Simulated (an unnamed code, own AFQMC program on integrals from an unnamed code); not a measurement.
Atomization energy of CH₂ClNSi, singlet, worked out

```yaml
atoms:
  - { symbol: N, position_ang: [0.7192, -2.1966, 0.8753] }
  - { symbol: C, position_ang: [0.4158, -1.1527, 0.4719] }
  - { symbol: Si, position_ang: [-0.0510, 0.5257, -0.1676] }
  - { symbol: Cl, position_ang: [-1.9058, 0.3863, -1.0350] }
  - { symbol: H, position_ang: [0.9587, 0.9201, -1.1790] }
  - { symbol: H, position_ang: [-0.0949, 1.4532, 0.9881] }
```

Connectivity, by distances: N–C–SiH2–Cl.

Basis def2-TZVP. Only valence electrons are correlated. The unnamed code and our own AFQMC program on the same integrals; the CISD trial comes from CCSD amplitudes, and released means the phaseless constraint is let go. Uncertainties: one standard error, sampling alone.

Total energies in eV. CBS is CCSD(T) at the limit of def2-TZVPP/QZVPP (extrapolated itself); the highest rung of each member is named.

Cautions: CH₂ClNSi (singlet): the released value is read at 1.00 1/Eh with a noise of 13 meV, more than in the cases checked (meV from the phaseless value at times in 1/Eh: -17 ± 11 at 0.24, -10 ± 11 at 0.50, -26 ± 13 at 1.00).

```tsv
member	count	CCSD(T)/def2-TZVP	highest rung in def2-TZVP	which	CCSD(T)/CBS
N (quartet)	+1	-1483.4543	-1483.4647	FCI	-1483.8573
C (triplet)	+1	-1028.0742	-1028.0883	FCI	-1028.3149
Si (triplet)	+1	-7862.0972	-7862.1201	FCI	-7862.5000
Cl (doublet)	+1	-12508.0402	-12508.0635	CCSDTQ	-12509.3582
H (doublet)	+2	-13.6005	-13.6005	FCI	-13.6059
CH₂ClNSi, singlet	-1	-22931.5724	-22931.6507 ± 0.0127	released AFQMC	-22934.9131
```

Work out the best estimate of the atomization energy: the CCSD(T)/CBS difference plus the step from CCSD(T) to the highest rung.

Sums with the counts: CCSD(T)/CBS 23.6709 eV, highest rung 22.7131 eV, CCSD(T)/def2-TZVP 22.7055 eV. The step is 22.7131 − 22.7055 = 0.0076 eV, so the best estimate is 23.6709 + (0.0076) = 23.6785 eV = 546.0 kcal/mol, with sampling noise 0.013 eV. The step is under twice that noise, so its sign is open. The basis set is worth 0.965 eV of it. Zero-point, core-correlation and spin–orbit terms aren't in it. Past Ne the Hartree–Fock part of each CBS total tends to overshoot, since the cores don't follow the formula; that largely cancels in the difference.

Best estimates are given only where the step beyond CCSD(T) is under 0.3 eV and no member's determinant is very poor (T1 over 0.05, or 0.07 for open shells, ⟨S²⟩ too high by 0.3, two states mixed), so the hardest cases are missing from such tables.

CCSDT and higher add their correlation energy to the determinant of the CCSD(T) run, since their own runs factorise the integrals more tightly (a shift of under 2 meV). Each member of a difference takes its own highest rung, so a best estimate needn't equal the limit plus the step of one row. Released energies are given only where the last usable release times agree within the noise; a slower fall can still hide under it.

Cost (inputs of 6 atoms), wall time on one thread of AMD EPYC 7R13 (Zen 3), for example: CCSD(T)/def2-TZVP in the unnamed code, 4.2 s on one NVIDIA H100 GPU, with one thread; PBE/def2-TZVP in the unnamed code, 4.8 s on one thread. Each time covers all that its run computed. The hosts and some GPUs were shared, so the times are rough. The unnamed code was a development build.
